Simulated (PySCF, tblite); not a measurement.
# C₃H₅Cl: changes of charge, part 4 of 4

tblite 0.8.0 and PySCF 2.14.0. Atoms count from 0. The steps go on from the part before.

## 28. Single point (C₃H₅Cl+ (doublet)): HF/ma-def2-SVP

Geometry: PBE0-D3(BJ)/ma-def2-SVP, that of another charge or spin state.

What the job is given:

```
{"job": {"kind": "sp", "xc": "HF", "basis": "ma-def2-SVP", "grid": 2}, "charge": 1, "multiplicity": 2}
C      1.393757    -0.324900     0.007648
C      0.318208     0.461976    -0.064141
C     -1.076236    -0.050004    -0.126344
Cl    -2.046121     0.517273     1.285759
H      2.403493     0.092482     0.031548
H      1.304619    -1.415439     0.043701
H      0.434460     1.551656    -0.086322
H     -1.607107     0.320279    -1.014758
H     -1.110603    -1.147291    -0.117667
```

Output:

```text
final grid: 72232 points
cycle   1  E = -575.4266019662  dE = -4.376e-02  |g| = 1.009e-01  |ddm| = 6.674e-01
cycle   2  E = -575.4330475705  dE = -6.446e-03  |g| = 4.469e-02  |ddm| = 2.494e-01
cycle   3  E = -575.4344311263  dE = -1.384e-03  |g| = 1.215e-02  |ddm| = 8.380e-02
cycle   4  E = -575.4348418556  dE = -4.107e-04  |g| = 6.631e-03  |ddm| = 3.668e-02
cycle   5  E = -575.4349540019  dE = -1.121e-04  |g| = 3.191e-03  |ddm| = 2.057e-02
cycle   6  E = -575.4349904216  dE = -3.642e-05  |g| = 1.539e-03  |ddm| = 1.400e-02
cycle   7  E = -575.4349980281  dE = -7.606e-06  |g| = 8.203e-04  |ddm| = 6.571e-03
cycle   8  E = -575.4350008397  dE = -2.812e-06  |g| = 3.135e-04  |ddm| = 5.521e-03
cycle   9  E = -575.4350011692  dE = -3.294e-07  |g| = 1.414e-04  |ddm| = 1.741e-03
cycle  10  E = -575.4350012477  dE = -7.855e-08  |g| = 6.385e-05  |ddm| = 8.154e-04
cycle  11  E = -575.4350012623  dE = -1.454e-08  |g| = 3.177e-05  |ddm| = 2.895e-04
cycle  12  E = -575.4350012662  dE = -3.930e-09  |g| = 1.550e-05  |ddm| = 1.731e-04
converged SCF energy = -575.4350012662
```

Wall time 0.85 s (1 thread of Arm Neoverse V1, shared host).

## 29. Single point (C₃H₅Cl): HF/ma-def2-SVP

Geometry: PBE0-D3(BJ)/ma-def2-SVP, that of another charge or spin state.

What the job is given:

```
{"job": {"kind": "sp", "xc": "HF", "basis": "ma-def2-SVP", "grid": 2}, "charge": 0, "multiplicity": 1}
C      1.404569    -0.294328    -0.191284
C      0.296272     0.454701     0.198378
C     -1.061501    -0.027443    -0.004115
Cl    -2.367277     1.000437     0.483780
H      2.417033     0.092515    -0.035117
H      1.299279    -1.279449    -0.661028
H      0.451661     1.433711     0.672113
H     -1.203966    -0.322242    -1.073870
H     -1.174511    -1.023136     0.496878
```

Output:

```text
final grid: 72232 points
cycle   1  E = -575.6844719548  dE =  5.406e-01  |g| = 4.240e-01  |ddm| = 2.977e+00
cycle   2  E = -575.7362984881  dE = -5.183e-02  |g| = 2.191e-01  |ddm| = 8.701e-01
cycle   3  E = -575.7484160610  dE = -1.212e-02  |g| = 5.222e-02  |ddm| = 3.300e-01
cycle   4  E = -575.7495111360  dE = -1.095e-03  |g| = 1.595e-02  |ddm| = 1.321e-01
cycle   5  E = -575.7495861096  dE = -7.497e-05  |g| = 3.089e-03  |ddm| = 2.559e-02
cycle   6  E = -575.7495931218  dE = -7.012e-06  |g| = 9.064e-04  |ddm| = 1.516e-02
cycle   7  E = -575.7495937291  dE = -6.072e-07  |g| = 2.626e-04  |ddm| = 4.589e-03
cycle   8  E = -575.7495937764  dE = -4.734e-08  |g| = 8.537e-05  |ddm| = 1.117e-03
cycle   9  E = -575.7495937809  dE = -4.511e-09  |g| = 3.036e-05  |ddm| = 2.179e-04
converged SCF energy = -575.7495937809
```

Wall time 0.53 s (1 thread of Arm Neoverse V1, shared host).

## 30. Single point (C₃H₅Cl+ (doublet), [CH2][CH+]CCl): HF/ma-def2-SVP

Geometry: PBE0-D3(BJ)/ma-def2-SVP.

Settings changed since step 29:

```diff
@@ -1,2 +1,2 @@
-{"job": {"kind": "sp", "xc": "HF", "basis": "ma-def2-SVP", "grid": 2}, "charge": 0, "multiplicity": 1}
+{"job": {"kind": "sp", "xc": "HF", "basis": "ma-def2-SVP", "grid": 2}, "charge": 1, "multiplicity": 2}
 C      1.404569    -0.294328    -0.191284
```

Output:

```text
final grid: 72232 points
cycle   1  E = -575.4299794157  dE = -3.960e-02  |g| = 9.685e-02  |ddm| = 5.272e-01
cycle   2  E = -575.4363777520  dE = -6.398e-03  |g| = 4.425e-02  |ddm| = 2.115e-01
cycle   3  E = -575.4378515478  dE = -1.474e-03  |g| = 1.371e-02  |ddm| = 6.711e-02
cycle   4  E = -575.4384608323  dE = -6.093e-04  |g| = 7.774e-03  |ddm| = 4.420e-02
cycle   5  E = -575.4386205561  dE = -1.597e-04  |g| = 3.686e-03  |ddm| = 2.330e-02
cycle   6  E = -575.4386672570  dE = -4.670e-05  |g| = 1.551e-03  |ddm| = 1.533e-02
cycle   7  E = -575.4386737557  dE = -6.499e-06  |g| = 8.742e-04  |ddm| = 5.012e-03
cycle   8  E = -575.4386762622  dE = -2.506e-06  |g| = 4.489e-04  |ddm| = 3.703e-03
cycle   9  E = -575.4386769231  dE = -6.610e-07  |g| = 1.989e-04  |ddm| = 1.910e-03
cycle  10  E = -575.4386770561  dE = -1.329e-07  |g| = 6.751e-05  |ddm| = 1.014e-03
cycle  11  E = -575.4386770681  dE = -1.200e-08  |g| = 2.961e-05  |ddm| = 2.572e-04
cycle  12  E = -575.4386770701  dE = -2.008e-09  |g| = 1.450e-05  |ddm| = 1.087e-04
converged SCF energy = -575.4386770701
```

It took 0.85 s on 1 thread of Arm Neoverse V1, shared host.

## 31. Single point (C3H5Cl): HF/ma-def2-SVP in tetrahydrofuran

Geometry: PBE0-D3(BJ)/ma-def2-SVP.

What the job is given:

```
{"job": {"kind": "sp", "xc": "HF", "basis": "ma-def2-SVP", "grid": 2, "solvent": "tetrahydrofuran"}, "charge": 0, "multiplicity": 1}
C      1.393757    -0.324900     0.007648
C      0.318208     0.461976    -0.064141
C     -1.076236    -0.050004    -0.126344
Cl    -2.046121     0.517273     1.285759
H      2.403493     0.092482     0.031548
H      1.304619    -1.415439     0.043701
H      0.434460     1.551656    -0.086322
H     -1.607107     0.320279    -1.014758
H     -1.110603    -1.147291    -0.117667
```

Output:

```text
final grid: 72232 points
cycle   1  E = -575.7721287512  dE = -5.067e-04  |g| = 1.067e-02  |ddm| = 1.648e-01
cycle   2  E = -575.7722018272  dE = -7.308e-05  |g| = 4.544e-03  |ddm| = 4.713e-02
cycle   3  E = -575.7722186433  dE = -1.682e-05  |g| = 2.251e-03  |ddm| = 1.985e-02
cycle   4  E = -575.7722223265  dE = -3.683e-06  |g| = 5.110e-04  |ddm| = 8.913e-03
cycle   5  E = -575.7722225340  dE = -2.076e-07  |g| = 1.841e-04  |ddm| = 2.020e-03
cycle   6  E = -575.7722225661  dE = -3.209e-08  |g| = 8.132e-05  |ddm| = 1.100e-03
cycle   7  E = -575.7722225704  dE = -4.294e-09  |g| = 2.307e-05  |ddm| = 3.105e-04
converged SCF energy = -575.7722225704
```

Wall time 0.71 s (1 thread of Arm Neoverse V1, shared host).

## 32. Single point (C3H5Cl+ (doublet), [CH2][CH+]CCl): HF/ma-def2-SVP in tetrahydrofuran

Geometry: PBE0-D3(BJ)/ma-def2-SVP.

What the job is given:

```
{"job": {"kind": "sp", "xc": "HF", "basis": "ma-def2-SVP", "grid": 2, "solvent": "tetrahydrofuran"}, "charge": 1, "multiplicity": 2}
C      1.404569    -0.294328    -0.191284
C      0.296272     0.454701     0.198378
C     -1.061501    -0.027443    -0.004115
Cl    -2.367277     1.000437     0.483780
H      2.417033     0.092515    -0.035117
H      1.299279    -1.279449    -0.661028
H      0.451661     1.433711     0.672113
H     -1.203966    -0.322242    -1.073870
H     -1.174511    -1.023136     0.496878
```

Output:

```text
final grid: 72232 points
cycle   1  E = -575.5339142914  dE = -2.060e-03  |g| = 1.630e-02  |ddm| = 2.459e-01
cycle   2  E = -575.5342040282  dE = -2.897e-04  |g| = 6.995e-03  |ddm| = 5.879e-02
cycle   3  E = -575.5342703502  dE = -6.632e-05  |g| = 3.761e-03  |ddm| = 2.081e-02
cycle   4  E = -575.5342997051  dE = -2.935e-05  |g| = 1.562e-03  |ddm| = 1.430e-02
cycle   5  E = -575.5343063723  dE = -6.667e-06  |g| = 1.026e-03  |ddm| = 4.379e-03
cycle   6  E = -575.5343113186  dE = -4.946e-06  |g| = 5.414e-04  |ddm| = 5.183e-03
cycle   7  E = -575.5343128241  dE = -1.506e-06  |g| = 1.794e-04  |ddm| = 3.559e-03
cycle   8  E = -575.5343129378  dE = -1.137e-07  |g| = 7.152e-05  |ddm| = 1.099e-03
cycle   9  E = -575.5343129520  dE = -1.419e-08  |g| = 3.259e-05  |ddm| = 2.947e-04
cycle  10  E = -575.5343129547  dE = -2.699e-09  |g| = 1.371e-05  |ddm| = 1.343e-04
converged SCF energy = -575.5343129547
```

Run time: 1 s. Hardware: 1 thread of Arm Neoverse V1, shared host.

## 33. Single point (C3H5Cl− (doublet)): HF/ma-def2-SVP

Geometry: PBE0-D3(BJ)/ma-def2-SVP, that of another charge or spin state.

What the job is given:

```
{"job": {"kind": "sp", "xc": "HF", "basis": "ma-def2-SVP", "grid": 2}, "charge": -1, "multiplicity": 2}
C      1.393757    -0.324900     0.007648
C      0.318208     0.461976    -0.064141
C     -1.076236    -0.050004    -0.126344
Cl    -2.046121     0.517273     1.285759
H      2.403493     0.092482     0.031548
H      1.304619    -1.415439     0.043701
H      0.434460     1.551656    -0.086322
H     -1.607107     0.320279    -1.014758
H     -1.110603    -1.147291    -0.117667
```

Output:

```text
final grid: 72232 points
cycle   1  E = -575.6987974404  dE = -3.193e-03  |g| = 2.377e-02  |ddm| = 2.911e-01
cycle   2  E = -575.6993114549  dE = -5.140e-04  |g| = 1.078e-02  |ddm| = 1.111e+01
cycle   3  E = -575.6994685204  dE = -1.571e-04  |g| = 5.233e-03  |ddm| = 1.409e+00
cycle   4  E = -575.6995975207  dE = -1.290e-04  |g| = 2.241e-03  |ddm| = 3.093e+00
cycle   5  E = -575.6996382609  dE = -4.074e-05  |g| = 1.565e-03  |ddm| = 4.565e+00
cycle   6  E = -575.6996633723  dE = -2.511e-05  |g| = 1.108e-03  |ddm| = 6.455e+00
cycle   7  E = -575.6996785418  dE = -1.517e-05  |g| = 8.706e-04  |ddm| = 6.981e+00
cycle   8  E = -575.6996858713  dE = -7.330e-06  |g| = 7.925e-04  |ddm| = 4.316e+00
cycle   9  E = -575.6996908900  dE = -5.019e-06  |g| = 7.595e-04  |ddm| = 1.972e+00
cycle  10  E = -575.6996988075  dE = -7.918e-06  |g| = 7.199e-04  |ddm| = 2.359e+00
cycle  11  E = -575.6997088555  dE = -1.005e-05  |g| = 6.702e-04  |ddm| = 2.807e+00
cycle  12  E = -575.6997188308  dE = -9.975e-06  |g| = 6.198e-04  |ddm| = 2.597e+00
cycle  13  E = -575.6997312011  dE = -1.237e-05  |g| = 5.561e-04  |ddm| = 2.940e+00
cycle  14  E = -575.6997412878  dE = -1.009e-05  |g| = 4.684e-04  |ddm| = 1.241e+00
cycle  15  E = -575.6997495606  dE = -8.273e-06  |g| = 3.562e-04  |ddm| = 8.011e-01
cycle  16  E = -575.6997560177  dE = -6.457e-06  |g| = 1.948e-04  |ddm| = 1.891e+00
cycle  17  E = -575.6997570088  dE = -9.911e-07  |g| = 1.068e-04  |ddm| = 1.890e+00
cycle  18  E = -575.6997572150  dE = -2.061e-07  |g| = 6.649e-05  |ddm| = 5.569e-01
cycle  19  E = -575.6997572613  dE = -4.638e-08  |g| = 4.078e-05  |ddm| = 3.360e-01
cycle  20  E = -575.6997572770  dE = -1.566e-08  |g| = 2.635e-05  |ddm| = 1.682e-01
cycle  21  E = -575.6997572838  dE = -6.763e-09  |g| = 1.869e-05  |ddm| = 8.169e-02
converged SCF energy = -575.6997572838
```

It took 1.3 s on 1 thread of Arm Neoverse V1, shared host.

## 34. Changes of charge: HF/ma-def2-SVP

This step combines the energies above: geometries from PBE0-D3(BJ)/ma-def2-SVP, zero-point and thermal terms from PBE0-D3(BJ)/ma-def2-SVP.

Settings changed since step 33:

```diff
@@ -1,2 +1,2 @@
-{"job": {"kind": "sp", "xc": "HF", "basis": "ma-def2-SVP", "grid": 2}, "charge": -1, "multiplicity": 2}
+{"job": {"kind": "rx", "dirs": [1, -1], "geom": {"xc": "PBE0", "basis": "ma-def2-SVP", "d3": "d3bj", "grid": 1}, "hess": 1, "level": {"xc": "HF", "basis": "ma-def2-SVP", "solvents": ["tetrahydrofuran"]}}, "charge": 0, "multiplicity": 1}
 C      1.393757    -0.324900     0.007648
```

Output (the driver's rows laid out field by field):

```text
ionisation and electron attachment, HF/ma-def2-SVP // PBE0-D3(BJ)/ma-def2-SVP

row 1
  change                  oxidation
  charge                  1
  multiplicity            2
  vertical_ev             9.0242
  vertical_s2             0.756
  formula                 C3H5Cl
  smiles                  [CH2][CH+]CCl
  kept                    yes
  pieces                  1
  point_group             Cs
  adiabatic_electronic_ev 8.9242
  adiabatic_ev            8.8101
  free_energy_ev          8.7807
  s2                      0.755
  bonds_moved             2 3 1.805 1.732; 0 1 1.335 1.393; 1 2 1.487 1.455; 2 8 1.098 1.12
  spin_on                 0 C 0.652; 1 C 0.374
  charge_moved            1 C 0.305; 0 C 0.247; 3 Cl 0.156; 6 H 0.089
  vertical_back_ev        8.4605
  relaxation_parent_ev    0.4637
  relaxation_ion_ev       0.1
  reorganisation_ev       0.5637
  solution                solvent tetrahydrofuran, absolute_potential_v 6.3304, solvation_parent_kj -14.67, solvation_ion_kj -251.09

row 2
  change                  reduction
  charge                  -1
  multiplicity            2
  vertical_ev             -1.8198
  vertical_s2             0.77
```

It took 6 s on 1 thread of Arm Neoverse V1, shared host.

Energy taken up on oxidation, or given off on reduction (eV; adiabatic with zero-point energy):

```
                    change        product  vertical  adiabatic  free energy  reorganisation  ⟨S²⟩
oxidation (multiplicity 2)  [CH2][CH+]CCl      9.02       8.81         8.78            0.56  0.76
reduction (multiplicity 2)              –     -1.82          –            –               –     –
```

On oxidation to multiplicity 2 charge changes most on C1 (+0.30 e), C0 (+0.25 e), Cl3 (+0.16 e); the spin sits on C0 (0.65), C1 (0.37); the bond C2–Cl3 goes from 1.805 to 1.732 Å; the absolute potential is 6.33 V in tetrahydrofuran.

## 35. What came out

The summary covers parts 1 to 4.

| quantity | value |
| --- | --- |
| strongest single infrared mode (GFN2-xTB) | 3137 cm⁻¹, 29 km/mol |
| zero-point energy (GFN2-xTB) | 43.5 kcal/mol |
| point group | C1 |
| rotational constants (main isotopes) | 21.55, 2.79, 2.70 GHz |
| ionisation energy (wB97X-D3(BJ)/ma-def2-TZVP) | vertical 10.29 eV, adiabatic 9.93 eV |
| electron affinity (wB97X-D3(BJ)/ma-def2-TZVP) | vertical -1.04 eV (unbound: the value hangs on the basis) |
| ionisation energy (BHandHLYP/ma-def2-TZVP) | vertical 9.98 eV, adiabatic 9.70 eV |
| electron affinity (BHandHLYP/ma-def2-TZVP) | vertical -0.96 eV (unbound: the value hangs on the basis) |
| ionisation energy (HF/ma-def2-SVP) | vertical 9.02 eV, adiabatic 8.81 eV |
| electron affinity (HF/ma-def2-SVP) | vertical -1.82 eV (unbound: the value hangs on the basis) |
| runs | 1 failed, 0 ended on unsound input |

In words: No mode is imaginary among the 21: a minimum at this level. The strongest single mode, at 3137 cm⁻¹, moves mainly H4. Unscaled tight-binding wavenumbers are off by several per cent, some by more. Its intensities can rank the bands wrongly. The optimisation took 3 steps and gained 0.029 eV; among the close pairs (by a distance rule), C0–H5 changed most, from 1.078 to 1.095 Å (PBE0/ma-def2-SVP). At wB97X-D3(BJ)/ma-def2-TZVP, relaxation with the zero-point term after oxidation moves the energy taken up from 10.29 eV (vertical) to 9.93 eV (adiabatic, with zero-point energy).
